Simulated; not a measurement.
A nudged elastic band was laid between two geometries of CH₂NO (5 atoms, charge -1, multiplicity 1).

All numbers below come from an electronic-structure code, RKS CAM-B3LYP-D4/def2-SVP.

| Property | Result |
| --- | --- |
| movable images | 7 |
| climbing image | yes |
| spring | 5.0 eV/Å² |
| optimiser | quadratic models (default) |
| start path | through a guess of the saddle point |
| force threshold | 0.05 eV/Å |
| iteration limit | 60 |
| end points | relaxed |

Image 0:

```xyz
5
Properties=species:S:1:pos:R:3
N -0.080 0.076 -1.005
C 0.226 -0.207 0.241
O 1.084 -0.992 0.680
H -0.838 0.767 -0.962
H -0.392 0.356 1.045
```

Image 8:

```xyz
5
Properties=species:S:1:pos:R:3
N -0.079 0.075 -1.138
C -0.261 0.239 0.132
O 0.667 -0.611 0.836
H -0.765 0.702 -1.577
H 0.439 -0.404 1.746
```

Task: What changes between the two ends?

Result: Bonds broken: C2–H5. Bonds formed: O3–H5.

Task: Give the energies along the band, and the barrier.

Result: The run converged. The highest image is number 5 of 0 to 8, 303.6 kJ/mol above the first end and 121.6 kJ/mol above the last; the last end lies 182.1 kJ/mol above the first. A vibrational analysis at the climbing image gives one clearly imaginary mode, 1869i cm⁻¹: a first-order saddle point. The orbitals stay closed-shell, which can raise the energy where a bond breaks towards radicals; this wasn't checked here. Limits of this set-up: an anion without diffuse functions, the dipole of an ion depends on the origin.

| image | path coordinate (Å) | energy (kJ/mol) | C2–H5 (Å) | O3–H5 (Å) |
| --- | --- | --- | --- | --- |
| 0 | 0.00 | 0.0 | 1.16 | 2.03 |
| 1 | 0.21 | 11.6 | 1.16 | 1.97 |
| 2 | 0.43 | 51.5 | 1.15 | 1.84 |
| 3 | 0.64 | 136.3 | 1.14 | 1.64 |
| 4 | 0.85 | 248.8 | 1.16 | 1.42 |
| 5 | 1.07 | 303.6 | 1.24 | 1.21 |
| 6 | 1.33 | 250.1 | 1.44 | 1.01 |
| 7 | 1.59 | 198.8 | 1.68 | 0.96 |
| 8 | 1.85 | 182.1 | 1.87 | 0.96 |

Task: What is the geometry of the highest image?

Result: 
```xyz
5
Properties=species:S:1:pos:R:3:forces:R:3
N -0.084 0.078 -1.102 0.00 0.00 0.01
C -0.037 0.034 0.188 0.00 0.00 0.00
O 0.861 -0.789 0.831 0.00 0.00 0.00
H -0.822 0.754 -1.335 0.00 0.00 0.00
H 0.081 -0.077 1.418 0.00 0.00 0.00
```

Task: What are the harmonic wavenumbers there?

Result: 1869i, 482, 633, 799, 1058, 1335, 1549, 2588, 3400 cm⁻¹.

Time of the run: 46 s on 1 CPU thread of a shared host.
